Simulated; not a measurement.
Someone proposes this structure and relaxes it. BF, multiplicity 3.

```xyz
2

B     -0.3485    -0.2470    -0.4554
F      0.3485     0.2470     0.4554
```
Charge 0, spin multiplicity 3.

**Question.** Does this structure survive relaxation with r2SCAN/def2-TZVP, unrestricted as run, and what comes out?

**Answer.** After 4 energy evaluations the energy has fallen by 2.74 kcal/mol and the intended bonds are there. The end point (C∞v): minimum.

Final geometry:
```xyz
2

B     -0.3676    -0.2605    -0.4804
F      0.3676     0.2605     0.4804
```

At this level the state lies 69.6 kcal/mol above the end found at multiplicity 1. At the end point <S²> = 2.00. Bonds are judged by distance (1.2 times the sum of covalent radii, 1.32 for bridging hydrogen, 1.5 where pieces are held stiffly; atoms across a flat four-ring of two O, N, S or halogen bridges, and doubly bridged s-block atoms, are not joined).
